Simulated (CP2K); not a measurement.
# BH (SMILES [BH]): PBE/DZVP-MOLOPT-SR-GTH (core potential), part 2 of 2

CP2K 2026.2. The steps go on from the part before.

### 3 The triplet

calc.inp reads:

```
&GLOBAL
   PROJECT calc
   RUN_TYPE ENERGY
   PRINT_LEVEL MEDIUM
&END

&FORCE_EVAL
   METHOD QS
   &DFT
      BASIS_SET_FILE_NAME BASIS_MOLOPT
      POTENTIAL_FILE_NAME GTH_POTENTIALS
      MULTIPLICITY 3
      UKS T
      &QS
         METHOD GPW
         EPS_DEFAULT 1.0E-10
      &END
      &MGRID
         CUTOFF 400
         REL_CUTOFF 50
         NGRIDS 4
      &END
      &POISSON
         PERIODIC NONE
         POISSON_SOLVER WAVELET
      &END
      &SCF
         SCF_GUESS ATOMIC
         EPS_SCF 1.0E-06
         MAX_SCF 40
         &OT
            MINIMIZER DIIS
            PRECONDITIONER FULL_SINGLE_INVERSE
         &END
         &OUTER_SCF
            EPS_SCF 1.0E-06
            MAX_SCF 10
         &END
      &END
      &XC
         &XC_FUNCTIONAL PBE
         &END
      &END
      &PRINT
         &MOMENTS
            PERIODIC F
            REFERENCE COM
            MAX_MOMENT 1
         &END
         &MO_CUBES
            NLUMO 3
            NHOMO -1
            WRITE_CUBE F
         &END
         &HIRSHFELD OFF
         &END
      &END
   &END
   &SUBSYS
      &CELL
         ABC 11.2 11.2 11.2
         PERIODIC NONE
      &END
      &COORD
         UNIT bohr
         B      0.0000000     0.0000000     0.0000000
         H      0.0000000     0.0000000     2.3288985
      &END
      &TOPOLOGY
         &CENTER_COORDINATES
         &END
      &END
      &KIND B
         BASIS_SET DZVP-MOLOPT-SR-GTH-q3
         POTENTIAL GTH-PBE-q3
      &END
      &KIND H
         BASIS_SET DZVP-MOLOPT-SR-GTH-q1
         POTENTIAL GTH-PBE-q1
      &END
   &END
&END
```

Command:

```bash
$ OMP_NUM_THREADS=1 cp2k.psmp -i calc.inp > calc.out 2>&1
```

What it wrote:

```text
CP2K| version string:                                       CP2K version 2026.2
 CP2K| Input file name                                                  calc.inp

 GLOBAL| Basis set file name                                        BASIS_MOLOPT
 GLOBAL| Potential file name                                      GTH_POTENTIALS
 GLOBAL| Coordinate file name                                      __STD_INPUT__
 GLOBAL| Method name                                                        CP2K
 GLOBAL| Project name                                                       calc
 GLOBAL| Run type                                                         ENERGY
 GLOBAL| FFT library                                                       FFTW3
 GLOBAL| Diagonalization library                                       ScaLAPACK
 GLOBAL| Global print level                                               MEDIUM
 GLOBAL| Total number of message passing processes                             1
 GLOBAL| Number of threads for this process                                    1
 GLOBAL| CPU model name                          Intel(R) Xeon(R) Platinum 8559C

 CELL| Volume [angstrom^3]:                                          1404.928000
 CELL| Vector a [angstrom]:      11.200     0.000     0.000   |a| =    11.200000
 CELL| Vector b [angstrom]:       0.000    11.200     0.000   |b| =    11.200000
 CELL| Vector c [angstrom]:       0.000     0.000    11.200   |c| =    11.200000
 CELL| Angle (b,c), alpha [degree]:                                    90.000000
 CELL| Angle (a,c), beta  [degree]:                                    90.000000
 CELL| Angle (a,b), gamma [degree]:                                    90.000000
 CELL| Numerically orthorhombic:                                             YES
 CELL| Periodicity                                                          NONE

 GENERATE|  Preliminary Number of Bonds generated:                             0
 GENERATE|  Achieved consistency in connectivity generation.

 DFT| Spin unrestricted (spin-polarized) Kohn-Sham calculation               UKS
 DFT| Multiplicity                                                             3
 DFT| Number of spin states                                                    2
 DFT| Charge                                                                   0
 DFT| Self-interaction correction (SIC)                                       NO
 DFT| Cutoffs: density                                              1.000000E-10
 DFT|          gradient                                             1.000000E-10
 DFT|          tau                                                  1.000000E-10
 DFT|          cutoff_smoothing_range                               0.000000E+00
 DFT| XC density smoothing                                                  NONE
 DFT| XC derivatives                                                          PW

 FUNCTIONAL| PBE:

 QS| Method:                                                                 GPW
 QS| Density plane wave grid type                        NON-SPHERICAL FULLSPACE
 QS| Number of grid levels:                                                    4
 QS| Density cutoff [a.u.]:                                                200.0
 QS| Multi grid cutoff [a.u.]: 1) grid level                               200.0
 QS|                           2) grid level                                66.7
 QS|                           3) grid level                                22.2
 QS|                           4) grid level                                 7.4
 QS| Grid level progression factor:                                          3.0
 QS| Relative density cutoff [a.u.]:                                        25.0
 QS| Interaction thresholds: eps_pgf_orb:                                1.0E-05
 QS|                         eps_filter_matrix:                          0.0E+00
 QS|                         eps_core_charge:                            1.0E-12
 QS|                         eps_rho_gspace:                             1.0E-10
 QS|                         eps_rho_rspace:                             1.0E-10
 QS|                         eps_gvg_rspace:                             1.0E-05
 QS|                         eps_ppl:                                    1.0E-02
 QS|                         eps_ppnl:                                   1.0E-07

 ATOMIC KIND INFORMATION

  1. Atomic kind: B                                     Number of atoms:       1

     Orbital Basis Set                                     DZVP-MOLOPT-SR-GTH-q3

       Number of orbital shell sets:                                           1
       Number of orbital shells:                                               5
       Number of primitive Cartesian functions:                                4
       Number of Cartesian basis functions:                                   14
       Number of spherical basis functions:                                   13
       Norm type:                                                              2

       Atomic covalent radius [Angstrom]:                                  0.820

       Atomic van der Waals radius [Angstrom]:                             1.920

     GTH Potential information for                                    GTH-PBE-q3
       Gaussian exponent of the core charge distribution:               2.848129
       Electronic configuration (s p d ...):                               2   1

  2. Atomic kind: H                                     Number of atoms:       1

     Orbital Basis Set                                     DZVP-MOLOPT-SR-GTH-q1

       Number of orbital shell sets:                                           1
       Number of orbital shells:                                               3
       Number of primitive Cartesian functions:                                5
       Number of Cartesian basis functions:                                    5
       Number of spherical basis functions:                                    5
       Norm type:                                                              2

       Atomic covalent radius [Angstrom]:                                  0.320

       Atomic van der Waals radius [Angstrom]:                             1.090

     GTH Potential information for                                    GTH-PBE-q1
       Gaussian exponent of the core charge distribution:              12.500000
       Electronic configuration (s p d ...):                                   1

 MOLECULE KIND INFORMATION

 All atoms are their own molecule, skipping detailed information

 TOTAL NUMBERS AND MAXIMUM NUMBERS

  Total number of            - Atomic kinds:                                   2
                             - Atoms:                                          2
                             - Shell sets:                                     2
                             - Shells:                                         8
                             - Primitive Cartesian functions:                  9
                             - Cartesian basis functions:                     19
                             - Spherical basis functions:                     18

  Maximum angular momentum of- Orbital basis functions:                        2
                             - Local part of the GTH pseudopotential:          2
                             - Non-local part of the GTH pseudopotential:      0

 MODULE QUICKSTEP: ATOMIC COORDINATES IN ANGSTROM

   Atom Kind Element         X             Y             Z       Z(eff)     Mass
      1    1 B     5      5.600000      5.600000      4.983800   3.0000  10.8110
      2    2 H     1      5.600000      5.600000      6.216200   1.0000   1.0079

 SCF PARAMETERS         Density guess:                                    ATOMIC
                        --------------------------------------------------------
                        max_scf:                                              40
                        max_scf_history:                                       0
                        max_diis:                                              4
                        --------------------------------------------------------
                        eps_scf:                                        1.00E-06
                        eps_scf_history:                                0.00E+00
                        eps_diis:                                       0.00E+00
                        eps_eigval:                                     1.00E-05
                        --------------------------------------------------------
                        level_shift [a.u.]:                             0.000000
                        --------------------------------------------------------
                        Outer loop SCF in use
                        No variables optimised in outer loop
                        eps_scf                                         1.00E-06
                        max_scf                                               10
                        No outer loop optimization
                        step_size                                       5.00E-01

 PW_GRID| Information for grid number                                          1
 PW_GRID| Cutoff [a.u.]                                                    200.0
 PW_GRID| spherical cutoff:                                                   NO
 PW_GRID|   Bounds   1            -67      67                Points:         135
 PW_GRID|   Bounds   2            -67      67                Points:         135
 PW_GRID|   Bounds   3            -67      67                Points:         135
 PW_GRID| Volume element (a.u.^3)  0.3853E-02     Volume (a.u.^3)      9480.9242
 PW_GRID| Grid span                                                    FULLSPACE
 [... coarser grids ...]

 POISSON| Solver                                                         WAVELET
 POISSON| Wavelet| Scaling function                                           40
 POISSON| Periodicity                                                       NONE

 Extrapolation method: initial_guess

 Atomic guess: The first density matrix is obtained in terms of atomic orbitals
               and electronic configurations assigned to each atomic kind

 [... atomic calculations of the guess ...]

 Spin 1
 Re-scaling the density matrix to get the right number of electrons for spin 1
                  # Electrons              Trace(P)               Scaling factor
                            3                 2.000                        1.500

 Spin 2
 Re-scaling the density matrix to get the right number of electrons for spin 2
                  # Electrons              Trace(P)               Scaling factor
                            1                 2.000                        0.500

 Spin 1

 Number of electrons:                                                          3
 Number of occupied orbitals:                                                  3
 Number of molecular orbitals:                                                 3

 Spin 2

 Number of electrons:                                                          1
 Number of occupied orbitals:                                                  1
 Number of molecular orbitals:                                                 1

 Number of orbital functions:                                                 18
 Number of independent orbital functions:                                     18

 SCF WAVEFUNCTION OPTIMIZATION

  ----------------------------------- OT ---------------------------------------
  Minimizer      : DIIS                : direct inversion
                                         in the iterative subspace
                                         using   7 DIIS vectors
                                         safer DIIS on
  Preconditioner : FULL_SINGLE_INVERSE : inversion of
                                         H + eS - 2*(Sc)(c^T*H*c+const)(Sc)^T
  Precond_solver : DEFAULT
  stepsize       :    0.08000000                  energy_gap     :    0.08000000
  eps_taylor     :   0.10000E-15                  max_taylor     :             4
  ----------------------------------- OT ---------------------------------------

  Step     Update method      Time    Convergence         Total energy    Change
  ------------------------------------------------------------------------------
     1 OT DIIS     0.80E-01    3.6     0.14385670        -2.7422140333 -2.74E+00
     2 OT DIIS     0.80E-01    3.3     0.14248341        -2.8602680956 -1.18E-01
     3 OT DIIS     0.80E-01    3.3     0.13878861        -2.9332748616 -7.30E-02
     4 OT DIIS     0.80E-01    3.2     0.08403534        -3.1551282169 -2.22E-01
     5 OT DIIS     0.80E-01    3.1     0.09984242        -3.1389299325  1.62E-02
     6 OT DIIS     0.80E-01    3.1     0.01844857        -3.1998572274 -6.09E-02
     7 OT DIIS     0.80E-01    3.3     0.01487721        -3.2009248519 -1.07E-03
     8 OT DIIS     0.80E-01    3.4     0.00926939        -3.2031779443 -2.25E-03
     9 OT DIIS     0.80E-01    3.3     0.00450448        -3.2037257049 -5.48E-04
    10 OT DIIS     0.80E-01    3.3     0.00249235        -3.2038623859 -1.37E-04
    11 OT DIIS     0.80E-01    3.3     0.00178293        -3.2039655792 -1.03E-04
    12 OT DIIS     0.80E-01    3.5     0.00078665        -3.2039942314 -2.87E-05
    13 OT DIIS     0.80E-01    3.4     0.00044446        -3.2040075642 -1.33E-05
    14 OT DIIS     0.80E-01    3.4     0.00028626        -3.2040106194 -3.06E-06
    15 OT DIIS     0.80E-01    3.2     0.00010752        -3.2040123212 -1.70E-06
    16 OT DIIS     0.80E-01    3.1     0.00008938        -3.2040124015 -8.02E-08
    17 OT DIIS     0.80E-01    3.4     0.00003248        -3.2040125631 -1.62E-07
    18 OT DIIS     0.80E-01    3.8     0.00002583        -3.2040125755 -1.24E-08
    19 OT DIIS     0.80E-01    3.5     0.00001719        -3.2040125881 -1.26E-08
    20 OT DIIS     0.80E-01    3.2     0.00001101        -3.2040125942 -6.09E-09
    21 OT DIIS     0.80E-01    3.3     0.00000628        -3.2040125966 -2.32E-09
    22 OT DIIS     0.80E-01    3.5     0.00000463        -3.2040125970 -4.20E-10
    23 OT DIIS     0.80E-01    3.7     0.00000338        -3.2040125972 -2.60E-10
    24 OT DIIS     0.80E-01    3.8     0.00000227        -3.2040125974 -2.14E-10
    25 OT DIIS     0.80E-01    3.4     0.00000196        -3.2040125975 -5.02E-11
    26 OT DIIS     0.80E-01    3.1     0.00000094        -3.2040125976 -1.07E-10

  *** SCF run converged in    26 steps ***

  Electronic density on regular grids:         -4.0000000000        0.0000000000
  Core density on regular grids:                3.9999999993       -0.0000000007
  Total charge density on r-space grids:       -0.0000000007
  Total charge density g-space grids:          -0.0000000007

  Overlap energy of the core charge distribution:               0.00000067899447
  Self energy of the core charge distribution:                 -7.46991294256441
  Core Hamiltonian energy:                                      2.31012327306802
  Hartree energy:                                               3.24646270816893
  Exchange-correlation energy:                                 -1.29068631526857

  Total energy:                                                -3.20401259760156

  outer SCF iter =    1 RMS gradient =   0.94E-06 energy =         -3.2040125976
  outer SCF loop converged in   1 iterations or   26 steps

  Integrated spin density:                                          2.0000000000
  Integrated absolute spin density:                                 2.0018577684
  Ideal and single determinant S**2 :                    2.000000       2.001060

 !-----------------------------------------------------------------------------!
                     Mulliken Population Analysis

 #  Atom  Element  Kind  Atomic population (alpha,beta) Net charge  Spin moment
       1     B        1         2.492775     0.602436    -0.095211     1.890338
       2     H        2         0.507225     0.397564     0.095211     0.109662
 # Total charge and spin        3.000000     1.000000    -0.000000     2.000000

 !-----------------------------------------------------------------------------!

 ELECTRIC/MAGNETIC MOMENTS
  Reference Point [Bohr]             10.58246634     10.58246634      9.61662966
  Charges
    Electronic=     -4.00000000    Core=     4.00000000    Total=    -0.00000000
  Dipoles are based on the traditional operator.
  Dipole moment [Debye]
    X= -0.1683300E-05 Y=  0.2706841E-05 Z=  0.2257924E+00  Total=      0.2257924

  Eigenvalues of the occupied subspace spin            1
 ---------------------------------------------
      -0.43463179     -0.25954085     -0.15736753
 Fermi Energy [eV] :   -4.282188

  Eigenvalues of the occupied subspace spin            2
 ---------------------------------------------
      -0.39064529
 Fermi Energy [eV] :  -10.629999

  Using OT eigensolver for additional unoccupied orbitals spin            1
  Lowest Eigenvalues of the unoccupied subspace spin            1
 -----------------------------------------------------
 OT| Eigensolver reached convergence in 57 iterations
      -0.13427778      0.16814516      0.26440811

  Using OT eigensolver for additional unoccupied orbitals spin            2
  Lowest Eigenvalues of the unoccupied subspace spin            2
 -----------------------------------------------------
 OT| Eigensolver reached convergence in 51 iterations
      -0.11138368     -0.07675877     -0.03449222

 HOMO - LUMO gap [eV] :    0.628304
 HOMO - LUMO gap [eV] :    7.599095

 ENERGY| Total FORCE_EVAL ( QS ) energy [hartree]             -3.204012597601563

 MEMORY| Estimated peak process memory [MiB]                                1161

 -------------------------------------------------------------------------------
 ----                             MULTIGRID INFO                            ----
 -------------------------------------------------------------------------------
 count for grid        1:           2674          cutoff [a.u.]          200.00
 count for grid        2:           1241          cutoff [a.u.]           66.67
 count for grid        3:            883          cutoff [a.u.]           22.22
 count for grid        4:            303          cutoff [a.u.]            7.41
 total gridlevel count  :           5101

 -------------------------------------------------------------------------------
 -                                                                             -
 -                                T I M I N G                                  -
 -                                                                             -
 -------------------------------------------------------------------------------
 SUBROUTINE                       CALLS  ASD         SELF TIME        TOTAL TIME
                                MAXIMUM       AVERAGE  MAXIMUM  AVERAGE  MAXIMUM
 CP2K                                 1  1.0    0.161    0.161   89.869   89.869
 qs_energies                          1  2.0    0.000    0.000   89.139   89.139
 scf_env_do_scf                       1  3.0    0.000    0.000   88.092   88.092
 scf_env_do_scf_inner_loop           26  4.0    0.002    0.002   84.467   84.467
 qs_ks_update_qs_env                 27  5.0    0.000    0.000   76.465   76.465
 rebuild_ks_matrix                   26  6.0    0.000    0.000   76.463   76.463
 qs_ks_build_kohn_sham_matrix        26  7.0    0.004    0.004   76.463   76.463
 fft_wrap_pw1pw2                    921 10.3    0.015    0.015   54.415   54.415
 fft_wrap_pw1pw2_200                603 11.7    6.991    6.991   53.142   53.142
 qs_vxc_create                       26  8.0    0.001    0.001   50.250   50.250
 xc_vxc_pw_create                    26  9.0    1.341    1.341   50.249   50.249
 xc_pw_derive                       312 11.0    0.003    0.003   32.836   32.836
 fft3d_s                            922 12.2   26.772   26.772   26.782   26.782
 xc_rho_set_and_dset_create          26 10.0    1.181    1.181   24.354   24.354
 xc_pw_divergence                    52 10.0    0.002    0.002   23.519   23.519
 -------------------------------------------------------------------------------

 -------------------------------------------------------------------------------
```

It took 91 s on 1 thread of Intel Xeon Platinum 8559C (Emerald Rapids), shared host; peak memory 1.2 GiB.

### 4 What came out

What follows sums up all 2 parts.

At PBE/DZVP-MOLOPT-SR-GTH (core potential):

```
                                        quantity        value
                           singlet: total energy  -3.23150 Eh
                          singlet: dipole moment       1.62 D
                            singlet: HOMO energy     -5.23 eV
                            singlet: LUMO energy     -3.16 eV
                          singlet: HOMO–LUMO gap      2.07 eV
                           triplet: total energy  -3.20401 Eh
                          triplet: dipole moment       0.23 D
     triplet: HOMO energy (highest over α and β)     -4.28 eV
      triplet: LUMO energy (lowest over α and β)     -3.65 eV
                                   triplet: ⟨S²⟩        2.001
vertical energy of the triplet above the singlet     0.748 eV
```

**Reading.** At this shape the triplet lies 0.75 eV (72.2 kJ/mol) above the singlet.
